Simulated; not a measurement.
The same path of H2S + H6Si2 (11 atoms, charge 0, multiplicity 1) was run 3 times with different band settings. Lost on the way: Si1–H2, S9–H11. Made: Si1–S9, H2–H11.

The calculation used RKS PBE0-D4/6-31G* in the program.

Relaxed end points:

```xyz
11
Properties=species:S:1:pos:R:3
Si 0.302 0.039 -0.207
H 0.487 0.023 1.273
H 1.657 0.002 -0.831
Si -0.881 1.940 -0.903
H -2.159 1.563 -1.567
H -1.177 2.838 0.248
H -0.064 2.710 -1.888
H -0.406 -1.214 -0.598
S -3.011 0.058 1.395
H -3.083 -1.119 0.748
H -2.226 -0.446 2.364
```

```xyz
11
Properties=species:S:1:pos:R:3
Si -0.614 -0.394 -0.587
H 0.121 1.034 2.949
H 0.666 -0.609 0.140
Si -1.028 1.879 -0.947
H -2.373 2.038 -1.573
H -1.013 2.616 0.346
H -0.007 2.466 -1.861
H -0.547 -1.123 -1.886
S -2.095 -1.267 0.715
H -3.166 -0.921 -0.027
H -0.504 0.676 2.763
```

Common settings: spring 5.0 eV/Å²; optimiser quadratic models (default); start path through a guess of the saddle point; force threshold 0.03 eV/Å; end points relaxed.

| run | movable images | climbing image | iteration limit |
| --- | --- | --- | --- |
| 1 | 7 | yes | 41 |
| 2 | 6 | no | 45 |
| 3 | 7 | yes | 6 |

Problem. What does each run give, and how far can it be trusted?

Solution. Run 1: converged after 19 iterations, highest image 2.236 eV above the first end. Beside the main top the profile has a ripple of under 15 meV (maxima at images 3, 6), which may be a very shallow well or noise. Neighbouring images differ by up to 1.9 eV, so the band resolves the path poorly. A vibrational analysis at the climbing image gives one clearly imaginary mode, 1212i cm⁻¹: a first-order saddle point.
Run 2: converged after 30 iterations, highest image 0.730 eV above the first end. The profile has 2 maxima (images 2, 5) with wells between them (image 4): this band takes more than one step, which may be the mechanism or a detour left from its start path. No image climbed, so the highest image needn't sit at the top of the path. A band with more images between the same ends climbed to 2.24 eV, so this one has probably stepped over the top.
Run 3: not converged after 6 iterations, highest image 2.398 eV above the first end. The band didn't meet its force threshold, so its energies are provisional: the largest band force was still 1.04 eV/Å, and over the last iterations the top moved between 2.20 and 2.57 eV.
The orbitals stay closed-shell, which can raise the energy where a bond breaks towards radicals; this wasn't checked here.

Timing: 6 timed runs behind this (1 unconverged or failed) lasted 39 s to 10 min of wall time each (median 2.5 min), on one thread of Arm Neoverse V2. Of these: PBE0-D4/6-31G* relaxation (2 runs, 11 atoms), 39 to 55 s each; PBE0-D4/6-31G* vibrational analysis, 2.5 min; PBE0-D4/6-31G* path search (2 runs, 11 atoms), 7.8 to 10 min each. Launch command: `dft run input.yaml --threads 1 --pin off --max-ram 2048MiB --backend cpu --events-out ev --progress --plain --runs-dir out`. Each time covers all that its run computed. The hosts were shared, so the times are rough. The program was a development build.
